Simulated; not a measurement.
A made-up structure of C2H4NS (charge +1), closed shell:

C1  (-0.427, 0.890, -0.153)
N2  (-0.214, -0.520, 0.238)
C3  (0.878, -1.141, 0.091)
S4  (2.189, -1.862, -0.094)
H5  (-1.224, 0.924, -0.895)
H6  (-0.702, 1.455, 0.736)
H7  (2.752, -2.548, 0.936)
H8  (-0.995, -1.026, 0.652)
(Å)

It is relaxed with PBE-D4/def2-SVP and then PBE0-D4/def2-TZVP. Atoms count as bonded within 1.22 times the sum of their covalent radii (H–H: 0.88 Å). The end point is not checked to be a true minimum.

Q: Does its bonding change? (A judgement: the text doesn't fix the answer.)

A: The calculation gives: Yes. Formed: C1–C3; broken: none.

Where it ends: The first stage lowers the energy by 4.50 eV in 14 steps. It ends as C₂H₄NS ([SH][C]1[CH2][NH]1), total charge +1:
```
8
angstrom
C -0.2570 0.5001 -0.1148
N -0.4748 -0.7860 0.5533
C 0.7023 -0.6020 0.1251
S 2.2490 -1.1698 -0.0568
H -0.6802 0.6123 -1.1077
H -0.2076 1.3781 0.5210
H 2.0402 -2.3540 0.5606
H -1.1161 -1.4068 1.0311
```

Labels in which every atom is bracketed show which atoms are joined, not bond orders.

For scale, one of the runs: PBE0-D4/def2-TZVP relaxation, 154 basis functions, launched by `dft run in.yaml --threads 2 --pin off --events-out ev --progress --plain --max-ram 4352MiB`. Hardware: 2 CPU threads of an Arm Neoverse N1, shared host. Wall time about 32 s.
